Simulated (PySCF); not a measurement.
# Si2H4 (SMILES [SiH][SiH3]) at 3 levels

Wanted: a comparison of 3 runs (USVWN5/STO-6G, UMP2/STO-6G, UCISD/STO-6G) of Si2H4. The job is set up through a Python script.

The calculation is run with PySCF 2.14.0.

4 further runs of the same task are left out: 4 set aside as unsound or not needed.

## 1. Starting point

Si2H4 has 6 atoms, charge 0, and is taken as a triplet. As SMILES, `[SiH][SiH3]`. The Si2–H6 distance was set to 3.242 Å, away from the relaxed value. At this shape a bond of the SMILES string is far longer than usual.

Bond lengths: Si1–Si2 2.254 Å, Si1–H3 1.473 Å, Si2–H4 1.467 Å, Si2–H5 1.474 Å. Angles: Si1–Si2–H4 105.5°, Si1–Si2–H5 115.5°, Si2–Si1–H3 128.8°, H4–Si2–H5 107.9°.

## 2. A single-point energy at USVWN5/STO-6G (run 1)

Input file calc.py:

```python
from pyscf import gto, dft

system = gto.M(
    atom='''
Si     0.813264    -2.590772    -1.075024
Si     0.190414    -0.491622    -1.608034
H      1.918474    -3.032712    -0.206614
H     -0.965986    -0.638822    -2.498384
H      1.205464     0.310438    -2.313464
H     -0.708920     1.369020     0.889660
''',
    charge=0,
    basis='sto-6g',
    spin=2,
    verbose=3,
    max_memory=1860,
)

ks = dft.UKS(system, xc='svwn')
ks.conv_tol = 1e-10
ks.grids.level = 5
ks.kernel()
if not ks.converged:
    ks = ks.newton().run(ks.mo_coeff, ks.mo_occ)

e_tot = ks.e_tot
print(f'total energy: {e_tot:.8f} hartree')
```

Launch:

```bash
$ OMP_NUM_THREADS=1 python calc.py
```

Output:

```text
WARN: HOMO -0.124400220106209 >= LUMO -0.16220212419197

WARN: HOMO -0.0327448426606521 >= LUMO -0.0645705892768322

converged SCF energy = -576.530463832466  <S^2> = 2.0121602  2S+1 = 3.0080959
total energy: -576.53046383 hartree
```

Wall time 4.8 s (1 thread of Arm Neoverse V1, shared host); peak memory 0.15 GiB.

## 3. The energy at UMP2/STO-6G (run 2)

Input file job.py:

```python
from pyscf import gto, scf, mp

mol = gto.Mole()
mol.atom = '''
Si     1.536846    -4.895850    -2.031501
Si     0.359830    -0.929031    -3.038744
H      3.625390    -5.730995    -0.390444
H     -1.825449    -1.207199    -4.721262
H      2.277997     0.586643    -4.371813
H     -1.339665     2.587073     1.681214
'''
mol.verbose = 3
mol.charge = 0
mol.spin = 2
mol.unit = 'bohr'
mol.max_memory = 1860
mol.basis = 'sto-6g'
mol.build()

hf = scf.UHF(mol)
hf.conv_tol = 1e-10
hf.kernel()
if not hf.converged:
    hf = hf.newton().run(hf.mo_coeff, hf.mo_occ)

pt = mp.MP2(hf, frozen=10).run()
e_tot = pt.e_tot
print('E = %.10f Eh' % e_tot)
```

Launch:

```bash
$ OMP_NUM_THREADS=1 python job.py
```

Output:

```text
WARN: HOMO -0.0306968950756615 >= LUMO -0.121078759414975

converged SCF energy = -577.82809456342  <S^2> = 2.0086835  2S+1 = 3.0057835
E(UMP2) = -577.909037018567  E_corr = -0.0809424551464646
E(SCS-UMP2) = -577.918210609941  E_corr = -0.090116046520144
E = -577.9090370186 Eh
```

It took 1.3 s on 1 thread of Arm Neoverse V1, shared host; peak memory 0.12 GiB.

## 4. The energy at UCISD/STO-6G (run 3)

Input file geometry.xyz:

```xyz
6

Si     0.813264    -2.590772    -1.075024
Si     0.190414    -0.491622    -1.608034
H      1.918474    -3.032712    -0.206614
H     -0.965986    -0.638822    -2.498384
H      1.205464     0.310438    -2.313464
H     -0.708920     1.369020     0.889660
```

Input file calc.py:

```python
from pyscf import gto, ci

mol = gto.Mole()
mol.atom = 'geometry.xyz'
mol.basis = 'sto-6g'
mol.verbose = 3
mol.max_memory = 1860
mol.charge = 0
mol.spin = 2
mol.build()

mf = mol.UHF()
mf.conv_tol = 1e-10
mf.kernel()
if not mf.converged:
    mf = mf.newton().run(mf.mo_coeff, mf.mo_occ)

cisd = ci.CISD(mf, frozen=10)
cisd.kernel()
e_final = cisd.e_tot
print('E = %.10f Eh' % e_final)
```

Launch:

```bash
$ OMP_NUM_THREADS=1 python calc.py
```

Output:

```text
WARN: HOMO -0.030696886258296 >= LUMO -0.121078754249399

converged SCF energy = -577.828094575616  <S^2> = 2.0086835  2S+1 = 3.0057834
E(UCISD) = -577.9406599347469  E_corr = -0.1125653591313521
E = -577.9406599347 Eh
```

Wall time 1.5 s (1 thread of Arm Neoverse V1, shared host); peak memory 0.12 GiB.

## 5. Overview of the runs

```
run          level  integration grid  frozen core orbitals  energy (Eh)  dipole moment (D) of the reference  HOMO energy (eV)  LUMO energy (eV)  wall time
  1  USVWN5/STO-6G                 5                     –  -576.530464                                0.67             -1.11             -0.02      4.8 s
  2    UMP2/STO-6G                 –                    10  -577.909037                                0.98             -3.94              5.11      1.3 s
  3   UCISD/STO-6G                 –                    10  -577.940660                                0.98             -3.94              5.11      1.5 s
```

## 6. What came out

```
                                                         quantity          value
                                              run 3: total energy  -577.94066 Eh
                      run 3: dipole moment (Hartree–Fock density)         0.98 D
run 3: HOMO energy (Hartree–Fock orbitals) (highest over α and β)       -3.94 eV
 run 3: LUMO energy (Hartree–Fock orbitals) (lowest over α and β)        5.11 eV
              run 3: correlation energy (10 core orbitals frozen)     -112.6 mEh
                         run 3: ⟨S²⟩ of the reference determinant          2.009
```

**Reading.** In runs 1, 2, 3 the basis is minimal, so the values are rough. All runs together took 7.6 s, the longest 4.8 s.
